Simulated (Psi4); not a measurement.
**C4H6 (1-butyne) at B2PLYP/cc-pVDZ (density fitting for correlation)**

What is the energy change on altering one bond length of C4H6 (1-butyne) at B2PLYP/cc-pVDZ (density fitting for correlation)? 

The results are computed with Psi4 1.11.

2 further runs of the same task are left out: 1 that didn't finish, 1 set aside as unsound or not needed.

### 1 The molecule

C4H6 has 10 atoms, charge 0, and is taken as a singlet. SMILES: `C#CCC`. The shape is that of a PBE0-D4/def2-TZVP optimisation.

Bond lengths: C1–C2 1.201 Å, C2–C3 1.453 Å, C3–C4 1.526 Å, C1–H5 1.064 Å, C3–H6 1.095 Å, C3–H7 1.095 Å, C4–H8 1.092 Å, C4–H9 1.091 Å, C4–H10 1.091 Å. Some angles: C1–C2–C3 178.8°, C2–C3–C4 112.8°, C2–C1–H5 179.7°, C2–C3–H6 108.8°, C2–C3–H7 108.8°, C4–C3–H6 110.0°, C4–C3–H7 110.0°, C3–C4–H8 110.4°, C3–C4–H9 110.8°, C3–C4–H10 110.8°.

### 2 A single-point energy at B2PLYP/cc-pVDZ (density fitting for correlation)

Contents of input.json:

```json
{
  "schema_name": "qcschema_input",
  "schema_version": 1,
  "molecule": {
    "schema_name": "qcschema_molecule",
    "schema_version": 2,
    "symbols": ["C", "C", "C", "C", "H", "H", "H", "H", "H", "H"],
    "geometry": [-1.34312284, 3.17513673, -2.61033539, -0.11036001, 1.68066572, -1.42952112, 1.33303171, -0.15057338, 0.02195862, -0.33444373, -1.8705643, 1.628377, -2.42595481, 4.50399214, -3.66130657, 2.47196964, -1.28635547, -1.2799304, 2.67428372, 0.86163952, 1.22966369, 0.82359934, -3.21313912, 2.68350558, -1.44242795, -0.76834375, 2.97342737, -1.64657506, -2.9324581, 0.44416123],
    "molecular_charge": 0,
    "molecular_multiplicity": 1,
    "fix_symmetry": "c1",
    "fix_com": true,
    "fix_orientation": true
  },
  "driver": "energy",
  "model": {
    "method": "b2plyp",
    "basis": "cc-pVDZ"
  },
  "keywords": {
    "puream": true,
    "e_convergence": 1e-09,
    "d_convergence": 1e-08,
    "scf_type": "pk",
    "dft_radial_points": 99,
    "dft_spherical_points": 590,
    "num_frozen_docc": 4
  }
}
```

The run is started by

```console
psi4 --qcschema input.json -n 1 --memory 2200MB
```

stdout:

```text
[...]
  Running in c1 symmetry.
[...]
  Nuclear repulsion =  103.209979327237903
[...]
  Multiplicity = 1
[...]
  Nalpha       = 15
  Nbeta        = 15
[...]
    Number of basis functions: 86
[...]
   @RKS iter   1:  -155.42748326318645   -6.03448e-01   6.41461e-03 DIIS/ADIIS
[...]
   @RKS iter  12:  -155.61001788908723   -6.79279e-12   3.00147e-09 DIIS
[...]
    Orbital Energies [Eh]
    ---------------------
    Doubly Occupied:
       1A    -10.648022     2A    -10.623622     3A    -10.622435
       4A    -10.612680     5A     -0.918969     6A     -0.837458
       7A     -0.739712     8A     -0.602955     9A     -0.540496
      10A     -0.530205    11A     -0.464880    12A     -0.435390
      13A     -0.426258    14A     -0.314276    15A     -0.313058
[...]
  @RKS Final Energy:  -155.61001788908723
   => Energetics <=
    Nuclear Repulsion Energy =            103.2099793272379031
    One-Electron Energy =                -412.1490937834764736
    Two-Electron Energy =                 164.7670879469508236
    DFT Exchange-Correlation Energy =     -11.4379913797994508
    Empirical Dispersion Energy =           0.0000000000000000
    VV10 Nonlocal Energy =                  0.0000000000000000
    Total Energy =                       -155.6100178890872314
[...]
 Multipole Moments:
 ------------------------------------------------------------------------------------
     Multipole            Electronic (a.u.)      Nuclear  (a.u.)        Total (a.u.)
 ------------------------------------------------------------------------------------
 L = 1.  Multiply by 2.5417464519 to convert [e a0] to [Debye]
 Dipole X            :          2.3975625           -2.2744743            0.1230882
 Dipole Y            :        -14.3765408           14.1733238           -0.2032170
 Dipole Z            :         12.1115345          -11.9476044            0.1639300
 Magnitude           :                                                    0.2886536
[...]
```

The result, in JSON:

```text
{
 "driver": "energy",
 "model": {
  "method": "b2plyp",
  "basis": "cc-pVDZ"
 },
 "success": true,
 "return_result": -155.7896459340171,
 "properties": {
  "calcinfo_nbasis": 86,
  "calcinfo_nmo": 86,
  "calcinfo_nalpha": 15,
  "calcinfo_nbeta": 15,
  "calcinfo_natom": 10,
  "nuclear_repulsion_energy": 103.2099793272379,
  "return_energy": -155.7896459340171,
  "scf_one_electron_energy": -412.1490937834765,
  "scf_two_electron_energy": 164.76708794695082,
  "scf_xc_energy": -11.43799137979945,
  "scf_dipole_moment": [0.12308817023793273, -0.20321696560851166, 0.1639300489757769],
  "scf_total_energy": -155.61001788908723,
  "scf_iterations": 12
 }
}
```

Wall time 17 s (1 thread of Intel Xeon 6975P-C (Granite Rapids), shared host); peak memory 0.99 GiB.

### 3 The distorted shape at the same level

Contents of job.inp:

```
memory 2200 mb

molecule geom {
  0 1
  C     -1.201024     2.248608    -1.828034
  C     -0.548674     1.457768    -1.203174
  C      0.215136     0.488718    -0.435084
  C     -0.667254    -0.421462     0.414996
  H     -1.774034     2.951808    -2.384184
  H      0.817836    -0.112312    -1.124014
  H      0.924896     1.024358     0.204006
  H      0.435830    -1.700320     1.420050
  H     -1.253574     0.161808     1.126766
  H     -1.361604    -0.983392    -0.211664
  units angstrom
  symmetry c1
  no_reorient
  no_com
}

set globals {
  basis cc-pVDZ
  puream true
  e_convergence 1e-09
  d_convergence 1e-08
  scf_type pk
  dft_radial_points 99
  dft_spherical_points 590
  num_frozen_docc 4
}

result = energy("b2plyp")
```

The run is started by

```console
psi4 -n 1 job.inp job.out
```

job.out:

```text
[...]
  Running in c1 symmetry.
[...]
  Nuclear repulsion =  101.001368518188016
[...]
  Multiplicity = 1
[...]
  Nalpha       = 15
  Nbeta        = 15
[...]
    Number of basis functions: 86
[...]
   @RKS iter   1:  -155.21802062316098   -6.64825e-01   6.98678e-03 ADIIS/DIIS
[...]
   @RKS iter  12:  -155.47827649793217   -2.66880e-11   6.97636e-09 DIIS
[...]
    Orbital Energies [Eh]
    ---------------------
    Doubly Occupied:
       1A    -10.689413     2A    -10.661477     3A    -10.635760
       4A    -10.626482     5A     -0.929393     6A     -0.844421
       7A     -0.733657     8A     -0.614016     9A     -0.544368
      10A     -0.540550    11A     -0.473907    12A     -0.442844
      13A     -0.339359    14A     -0.324595    15A     -0.314913
[...]
  @RKS Final Energy:  -155.47827649793217
   => Energetics <=
    Nuclear Repulsion Energy =            101.0013685181880163
    One-Electron Energy =                -407.3585673225799155
    Two-Electron Energy =                 162.2303105913808849
    DFT Exchange-Correlation Energy =     -11.3513882849211587
    Empirical Dispersion Energy =           0.0000000000000000
    VV10 Nonlocal Energy =                  0.0000000000000000
    Total Energy =                       -155.4782764979321712
[...]
 Multipole Moments:
 ------------------------------------------------------------------------------------
     Multipole            Electronic (a.u.)      Nuclear  (a.u.)        Total (a.u.)
 ------------------------------------------------------------------------------------
 L = 1.  Multiply by 2.5417464519 to convert [e a0] to [Debye]
 Dipole X            :         29.0043434          -29.1424984           -0.1381550
 Dipole Y            :        -45.0879903           45.3227038            0.2347135
 Dipole Z            :         36.2381629          -36.4279028           -0.1897399
 Magnitude           :                                                    0.3319314
[...]
```

Wall time 18 s (1 thread of Intel Xeon 6975P-C (Granite Rapids), shared host); peak memory 0.98 GiB.

### 4 Results

At B2PLYP/cc-pVDZ (density fitting for correlation), 4 core orbitals frozen:

```
                                                         quantity          value
                                        first shape: total energy  -155.78965 Eh
                   first shape: HOMO energy (SCF part's orbitals)       -8.52 eV
                   first shape: LUMO energy (SCF part's orbitals)        2.70 eV
                 first shape: HOMO–LUMO gap (SCF part's orbitals)       11.22 eV
                                    distorted shape: total energy  -155.66504 Eh
               distorted shape: HOMO energy (SCF part's orbitals)       -8.57 eV
               distorted shape: LUMO energy (SCF part's orbitals)       -0.32 eV
             distorted shape: HOMO–LUMO gap (SCF part's orbitals)        8.25 eV
energy change with the C4–H8 bond stretched from 1.092 to 1.965 Å       3.391 eV
```

**Reading.** With the C4–H8 bond stretched from 1.092 to 1.965 Å the energy rises by 3.39 eV (78 kcal/mol). The first shape isn't relaxed at this level, so the change isn't measured from a minimum. A restricted reference can't describe the breaking bond well at this length.
